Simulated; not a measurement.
A nudged elastic band was laid between two geometries of BH4N + H2S (9 atoms, charge 0, multiplicity 1).

Level of theory: RKS B3LYP-D4/6-31G*.

| Quantity | Value |
| --- | --- |
| movable images | 7 |
| climbing image | yes |
| spring | 5.0 eV/Å² |
| optimiser | quadratic models (default) |
| start path | through a guess of the saddle point |
| force threshold | 0.03 eV/Å |
| iteration limit | 60 |
| end points | relaxed |

Initial state:

```xyz
9
Properties=species:S:1:pos:R:3
B 0.134 -0.606 0.230
N 0.120 -0.309 1.594
H -0.730 -0.207 2.134
H 0.959 -0.258 2.158
H 1.185 -0.756 -0.319
H -0.908 -0.686 -0.352
S -0.877 3.287 1.410
H -1.607 3.124 0.285
H -0.276 2.084 1.271
```

Final state:

```xyz
9
Properties=species:S:1:pos:R:3
B -0.116 0.464 0.199
N 0.004 0.138 1.857
H -0.698 -0.532 2.172
H 0.923 -0.232 2.099
H 0.923 0.078 -0.267
H -1.098 -0.125 -0.168
S -0.236 2.364 0.019
H -1.576 2.506 0.131
H -0.126 1.013 2.370
```

Question: Which bonds break or form, and what moves?

Answer: Bonds broken: S7–H9. Bonds formed: B1–S7, N2–H9. BH4N + H2S becomes BH6NS.

Question: Give the energies along the band, and the barrier.

Answer: It converged. The highest image is number 5 of 0 to 8, 0.98 eV above the first end and 1.30 eV above the last; the last end lies 0.32 eV below the first. A vibrational analysis at the climbing image gives one clearly imaginary mode, 1185i cm⁻¹: a first-order saddle point. The orbitals stay closed-shell, which can raise the energy where a bond breaks towards radicals; this wasn't checked here.

| image | path coordinate (Å) | energy (eV) | S7–H9 (Å) | B1–S7 (Å) | N2–H9 (Å) |
| --- | --- | --- | --- | --- | --- |
| 0 | 0.00 | 0.00 | 1.35 | 4.19 | 2.45 |
| 1 | 0.55 | 0.00 | 1.35 | 3.99 | 2.48 |
| 2 | 1.09 | 0.02 | 1.35 | 3.73 | 2.52 |
| 3 | 1.64 | 0.07 | 1.35 | 3.30 | 2.37 |
| 4 | 2.18 | 0.36 | 1.37 | 2.77 | 2.00 |
| 5 | 2.73 | 0.98 | 1.54 | 2.27 | 1.47 |
| 6 | 3.16 | 0.21 | 1.96 | 2.07 | 1.10 |
| 7 | 3.59 | -0.27 | 2.45 | 1.93 | 1.02 |
| 8 | 4.02 | -0.32 | 2.71 | 1.91 | 1.02 |

Question: What is the geometry of the highest image?

Answer: 
```xyz
9
Properties=species:S:1:pos:R:3:forces:R:3
B -0.044 0.116 0.290 -0.01 0.00 0.00
N -0.018 0.085 1.823 0.00 -0.01 -0.01
H -0.814 -0.343 2.286 -0.01 0.00 0.01
H 0.845 -0.233 2.255 0.01 0.00 0.01
H 1.009 -0.042 -0.251 0.00 0.00 0.00
H -1.053 -0.253 -0.234 0.00 0.00 0.00
S -0.229 2.375 0.301 -0.01 0.01 -0.01
H -1.578 2.432 0.344 0.01 0.00 0.00
H -0.118 1.538 1.595 0.00 0.00 0.00
```

Question: What are the harmonic wavenumbers there?

Answer: 1185i, 237, 281, 463, 484, 581, 719, 769, 827, 940, 1041, 1133, 1224, 1344, 1379, 1646, 2613, 2680, 2702, 3520, 3615 cm⁻¹.

The band took 23 iterations and about 6 core-minutes.

The run took 5.7 min on 1 thread of Arm Neoverse V1, on a shared host, peak memory 0.12 GiB.
